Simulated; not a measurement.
A nudged elastic band was laid between two geometries of ClH3Si + H3N (9 atoms, charge 0, multiplicity 1).

The calculation used an electronic-structure code, RKS PBE-D4/def2-SVP.

```
movable images  : 7
climbing image  : yes
spring          : 5.0 eV/Å²
optimiser       : quadratic models (default)
start path      : through a guess of the saddle point
force threshold : 0.05 eV/Å
iteration limit : 60
end points      : relaxed
```

First end point:

```xyz
9
Properties=species:S:1:pos:R:3
Si 0.237 0.021 0.016
Cl 0.552 0.240 2.086
H 1.656 0.053 -0.509
H -0.452 1.193 -0.614
H -0.304 -1.322 -0.368
N -2.280 -0.044 0.994
H -3.082 -0.204 0.368
H -2.463 0.840 1.488
H -2.315 -0.777 1.715
```

Last end point:

```xyz
9
Properties=species:S:1:pos:R:3
Si -0.451 -0.022 -0.410
Cl -0.201 0.528 3.262
H 0.611 -0.980 0.035
H 0.009 1.402 -0.345
H -0.845 -0.345 -1.830
N -1.796 -0.172 0.753
H -2.190 -1.114 0.864
H -2.570 0.492 0.628
H -1.017 0.210 2.219
```

(1) What changes between the two ends?

(2) Give the energies along the band, and the barrier.

(3) What is the geometry of the highest image?

(4) What are the harmonic wavenumbers there?

Answers

(1) Bonds broken: Si1–Cl2, N6–H9. Bonds formed: Si1–N6, Cl2–H9. ClH3Si + H3N becomes ClH + H5NSi.

(2) It converged. The highest image is number 5 of 0 to 8, 13.7 kcal/mol above the first end and 6.9 kcal/mol above the last; the last end lies 6.9 kcal/mol above the first. A vibrational analysis at the climbing image gives one clearly imaginary mode, 146i cm⁻¹: a first-order saddle point. The orbitals stay closed-shell, which can raise the energy where a bond breaks towards radicals; this wasn't checked here.

| image | path coordinate (Å) | energy (kcal/mol) | Si1–Cl2 (Å) | N6–H9 (Å) | Si1–N6 (Å) |
| --- | --- | --- | --- | --- | --- |
| 0 | 0.00 | 0.0 | 2.11 | 1.03 | 2.70 |
| 1 | 1.00 | 0.3 | 2.10 | 1.03 | 2.81 |
| 2 | 2.00 | 0.3 | 2.10 | 1.03 | 2.89 |
| 3 | 2.99 | 3.7 | 2.15 | 1.03 | 2.36 |
| 4 | 3.99 | 11.8 | 2.29 | 1.04 | 2.09 |
| 5 | 4.99 | 13.7 | 2.70 | 1.11 | 1.91 |
| 6 | 5.42 | 11.6 | 3.02 | 1.32 | 1.85 |
| 7 | 5.86 | 7.6 | 3.37 | 1.61 | 1.80 |
| 8 | 6.29 | 6.9 | 3.72 | 1.70 | 1.78 |

(3) 
```xyz
9
Properties=species:S:1:pos:R:3
Si -0.300 0.071 -0.106
Cl 0.211 0.685 2.479
H 0.732 -0.975 0.147
H 0.030 1.512 -0.299
H -0.932 -0.342 -1.433
N -1.882 -0.226 0.926
H -2.257 -1.184 0.855
H -2.639 0.438 0.703
H -1.414 0.021 1.902
```

(4) 146i, 159, 291, 373, 497, 521, 580, 795, 810, 878, 962, 990, 1135, 1450, 1489, 2047, 2205, 2248, 2303, 3388, 3483 cm⁻¹.

Time of the run: 5.3 min on 2 threads of AMD EPYC 7571 (shared host), peak memory 0.14 GiB.
